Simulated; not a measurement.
**C2H4O: rigid scan of one bond length in Python**

A script is to give a rigid scan of one bond length; the system is C2H4O. SMILES: C=CO.

Program: an electronic-structure code through its Python package. Level of theory: MP2/def2-SVP. These are calculated values, not measurements.

## Step 1: The system

Bond lengths: C1–C2 1.275 Å, C2–O3 1.345 Å, C1–H4 1.070 Å, C1–H5 1.134 Å, C2–H6 1.091 Å, O3–H7 1.028 Å. Angles: C1–C2–O3 119.0°, C1–C2–H6 125.1°, O3–C2–H6 115.9°, C2–C1–H4 122.8°, C2–C1–H5 121.6°, H4–C1–H5 115.5°, C2–O3–H7 108.3°.

c2h4o.xyz, read by the script:

```xyz
7

C    -0.82620    0.26470   -0.47570
C     0.17340    0.04790    0.28580
O     1.08420   -0.87250   -0.07900
H    -0.93850   -0.20340   -1.43140
H    -1.61350    1.03910   -0.21640
H     0.36330    0.55840    1.23120
H     1.81850   -0.90210    0.63970
```

## Step 2: Script

Contents of scan_c2h4o.py:

```python
# -*- coding: utf-8 -*-
"""Potential curve of C2H4O along one bond."""

import dft as az
import matplotlib.pyplot as plt
import numpy as np


def main():
    molecule = az.Crystal.molecule_from_extxyz("c2h4o.xyz")

    symbols = [site.symbol for site in molecule.cartesian_sites]
    start = np.array([site.position_ang for site in molecule.cartesian_sites])
    axis = (start[3] - start[0]) / np.linalg.norm(start[3] - start[0])
    moving = [3]
    lengths, energies = [0.942, 0.984, 1.027, 1.07, 1.113, 1.156, 1.199, 1.263], []
    for length in lengths:
        xyz = start.copy()
        xyz[moving] += (length - np.linalg.norm(start[3] - start[0])) * axis
        point = az.Crystal.molecule()
        for symbol, place in zip(symbols, xyz):
            point = point.atom(symbol, place.tolist())
        job = point.calculation().basis(gaussian="def2-SVP").correlation("MP2")
        summary = job.run().report
        energies.append(summary["free_energy_ev"])
        print(f"r = {length:6.3f} A  E = {energies[-1]:.5f} eV  <S^2> = {abs(summary['mean_field']['state']['spin_squared']):.3f}")

    # quartic fit about the minimum
    fit = np.polynomial.Polynomial.fit(lengths, np.array(energies) - min(energies), 4).convert()
    roots = [r.real for r in fit.deriv().roots() if abs(r.imag) < 1e-9 and fit.deriv(2)(r.real) > 0]
    r_e = min(roots, key=lambda r: abs(r - lengths[int(np.argmin(energies))]))
    print(f"minimum of the fit at {r_e:.4f} A, force constant {fit.deriv(2)(r_e):.2f} eV/A^2")
    plt.figure(figsize=(4.5, 3))
    plt.plot(lengths, np.array(energies) - min(energies), "o-")
    plt.xlabel("bond length (A)")
    plt.ylabel("E - E(min) (eV)")
    plt.tight_layout()
    plt.savefig("scan.png", dpi=100)


if __name__ == "__main__":
    main()
```

## Step 3: The calls as engine input

The package turns the script's settings into the engine's input (first run):

```yaml
crystal:
  periodic: [false, false, false]
  atoms:
    - { symbol: C, position_ang: [-0.8262, 0.2647, -0.4757] }
    - { symbol: C, position_ang: [0.1734, 0.0479, 0.2858] }
    - { symbol: O, position_ang: [1.0842, -0.8725, -0.079] }
    - { symbol: H, position_ang: [-0.9250577187579084, -0.1473685498715665, -1.3170029547367146] }
    - { symbol: H, position_ang: [-1.6135, 1.0391, -0.2164] }
    - { symbol: H, position_ang: [0.3633, 0.5584, 1.2312] }
    - { symbol: H, position_ang: [1.8185, -0.9021, 0.6397] }
basis:
  gaussian:
    orbitals: def2-SVP
correlation:
  method: mp2
```

## Step 4: Launch

Command:

```bash
python scan_c2h4o.py
```

Log:

```text
r =  0.942 A  E = -4168.79830 eV  <S^2> = 0.000
r =  0.984 A  E = -4169.08479 eV  <S^2> = 0.000
r =  1.027 A  E = -4169.25699 eV  <S^2> = 0.000
r =  1.070 A  E = -4169.33202 eV  <S^2> = 0.000
r =  1.113 A  E = -4169.33042 eV  <S^2> = 0.000
r =  1.156 A  E = -4169.26876 eV  <S^2> = 0.000
r =  1.199 A  E = -4169.16033 eV  <S^2> = 0.000
r =  1.263 A  E = -4168.93492 eV  <S^2> = 0.000
minimum of the fit at 1.0898 A, force constant 36.94 eV/A^2
```

Run time: 6.7 s. Hardware: 1 thread of Arm Neoverse N1, shared host; peak memory 0.2 GiB.

## Step 5: Inputs of later runs

The engine's inputs for some of the other runs:

Run 3, against run 1:

```diff
@@ -7 +7 @@
-    - { symbol: H, position_ang: [-0.9250577187579084, -0.1473685498715665, -1.3170029547367146] }
+    - { symbol: H, position_ang: [-0.9339780012360636, -0.18455095617632566, -1.3929167033063756] }
```

Run 6, against run 1:

```diff
@@ -7 +7 @@
-    - { symbol: H, position_ang: [-0.9250577187579084, -0.1473685498715665, -1.3170029547367146] }
+    - { symbol: H, position_ang: [-0.9475158417029109, -0.2409807257447249, -1.5081269805473907] }
```

Run 7, against run 1:

```diff
@@ -7 +7 @@
-    - { symbol: H, position_ang: [-0.9250577187579084, -0.1473685498715665, -1.3170029547367146] }
+    - { symbol: H, position_ang: [-0.9520284551918601, -0.25979064893419135, -1.5465304062943959] }
```

## Step 6: The runs side by side

From the records of these 8 runs:

```csv
run,distance (Å),energy from run 4 (eV),iterations in all,CPU time (s)
1,0.94,0.5337,11,0.63
2,0.98,0.2472,11,0.56
3,1.03,0.0750,11,0.57
4,1.07,0.0000,11,0.57
5,1.11,0.0016,11,0.58
6,1.16,0.0633,11,0.55
7,1.20,0.1717,11,0.57
8,1.26,0.3971,11,0.56
```

## Step 7: Results

```
                        quantity     value
bond length at the fit's minimum  1.0898 Å
                   runs compared         8
                 range of energy  0.534 eV
      lowest point, distance (Å)      1.07
```

The lowest point, at 1.07, lies inside the range. The ends stand 0.534 and 0.397 eV above it. The distance scanned is the script's pair 0, 3. Reading the output:
- The rest of the molecule is held rigid at a force-field or estimated start geometry, and the basis set is modest; single-reference methods fail as a bond breaks.
- The orbitals are restricted, so S² is zero by construction.
